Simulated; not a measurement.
A nudged elastic band was laid between two geometries of CH$_{3}$NO$_{2}$ (7 atoms, charge 0, multiplicity 1).

Computed with RKS revPBE-D4/def2-SVP.

| Quantity | Value |
| --- | --- |
| movable images | 7 |
| climbing image | yes |
| spring | 5.0 eV/Å² |
| optimiser | quadratic models (default) |
| start path | through a guess of the saddle point |
| force threshold | 0.03 eV/Å |
| iteration limit | 60 |
| end points | relaxed |

Image 0:

```xyz
7
Properties=species:S:1:pos:R:3
N -0.663 0.755 0.530
C 0.153 -0.111 0.047
O 1.132 -0.654 0.801
O 0.238 -0.647 -1.201
H -1.353 1.078 -0.160
H 1.025 -0.237 1.679
H -0.471 -0.253 -1.741
```

Image 8:

```xyz
7
Properties=species:S:1:pos:R:3
N -0.425 0.354 0.666
C 0.513 -0.397 -0.043
O 1.490 -0.921 0.450
O 0.220 -0.548 -1.377
H -0.911 1.119 0.193
H -0.131 0.578 1.618
H -0.694 -0.253 -1.552
```

(1) What changes between the two ends?

(2) Give the energies along the band, and the barrier.

(3) What is the geometry of the highest image?

(4) What are the harmonic wavenumbers there?

The band took 16 iterations and of the order of 3 core-minutes.

## Answers

(1) Bonds broken: O3–H6. Bonds formed: N1–H6.

(2) The run converged. The highest image is number 3 of 0 to 8, 1.18 eV above the first end and 1.86 eV above the last; the last end lies 0.68 eV below the first. A vibrational analysis at the climbing image gives one clearly imaginary mode, 1739i cm⁻¹: a first-order saddle point. The orbitals stay closed-shell, which can raise the energy where a bond breaks towards radicals; this wasn't checked here.

```json
{"image": "0", "path coordinate (Å)": "0.00", "energy (eV)": "0.00", "O3–H6 (Å)": "0.98", "N1–H6 (Å)": "2.27"}
{"image": "1", "path coordinate (Å)": "0.31", "energy (eV)": "0.15", "O3–H6 (Å)": "0.99", "N1–H6 (Å)": "1.96"}
{"image": "2", "path coordinate (Å)": "0.62", "energy (eV)": "0.65", "O3–H6 (Å)": "1.06", "N1–H6 (Å)": "1.64"}
{"image": "3", "path coordinate (Å)": "0.93", "energy (eV)": "1.18", "O3–H6 (Å)": "1.32", "N1–H6 (Å)": "1.34"}
{"image": "4", "path coordinate (Å)": "1.19", "energy (eV)": "0.67", "O3–H6 (Å)": "1.62", "N1–H6 (Å)": "1.14"}
{"image": "5", "path coordinate (Å)": "1.46", "energy (eV)": "-0.11", "O3–H6 (Å)": "1.94", "N1–H6 (Å)": "1.04"}
{"image": "6", "path coordinate (Å)": "1.73", "energy (eV)": "-0.55", "O3–H6 (Å)": "2.26", "N1–H6 (Å)": "1.02"}
{"image": "7", "path coordinate (Å)": "1.99", "energy (eV)": "-0.66", "O3–H6 (Å)": "2.48", "N1–H6 (Å)": "1.02"}
{"image": "8", "path coordinate (Å)": "2.26", "energy (eV)": "-0.68", "O3–H6 (Å)": "2.50", "N1–H6 (Å)": "1.02"}
```

(3) 
```xyz
7
Properties=species:S:1:pos:R:3
N -0.455 0.611 0.603
C 0.306 -0.271 -0.033
O 1.199 -0.718 0.783
O 0.261 -0.709 -1.300
H -1.246 1.129 0.209
H 0.466 0.154 1.458
H -0.470 -0.265 -1.766
```

(4) 1739i, 258, 456, 508, 665, 735, 1052, 1061, 1091, 1183, 1548, 1657, 2108, 3479, 3720 cm⁻¹.

Run time: 3.1 min on 1 thread of Arm Neoverse V1, with other jobs on the host, peak memory 0.13 GiB.
